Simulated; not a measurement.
Species: F, charge 0, doublet.

Total energies in hartree. Radicals and triplets start from unrestricted determinants; spin-orbit coupling is neglected. Correlated methods leave the cores frozen. No relativity.

| species | HF/aug-cc-pVTZ | CCSD(T)/aug-cc-pVTZ | HF/aug-cc-pVQZ | CCSD(T)/aug-cc-pVQZ | CCSDT(Q)/aug-cc-pVQZ |
|---|---|---|---|---|---|
| 1: F (doublet) | -99.40688 | -99.62783 | -99.41409 | -99.65291 | -99.65320 |
| 2: F- (singlet) | -99.45081 | -99.74954 | -99.45746 | -99.77707 | -99.77742 |

Q: Work out the electron affinity (F- (singlet) against F (doublet)) in eV: take Hartree-Fock from aug-cc-pVQZ, extrapolate the CCSD(T) correlation energy as X^-3 (X = 3, 4), and add CCSDT(Q) - CCSD(T) in aug-cc-pVQZ. 1 hartree = 27.211 eV.

A: 
Species 1: correlation (64·(-0.23882) - 27·(-0.22095))/37 = -0.25186; step -0.00029; E1 = -99.41409 + (-0.25186) + (-0.00029) = -99.66624
Species 2: correlation (64·(-0.31961) - 27·(-0.29873))/37 = -0.33485; step -0.00035; E2 = -99.45746 + (-0.33485) + (-0.00035) = -99.79266
+1·E1 -1·E2 = 0.12642 hartree = 3.44 eV. Measured: 3.40 eV (pymatgen's periodic table). The composite differs from it by +0.04 eV; core, relativistic and spin-orbit terms are not in it.
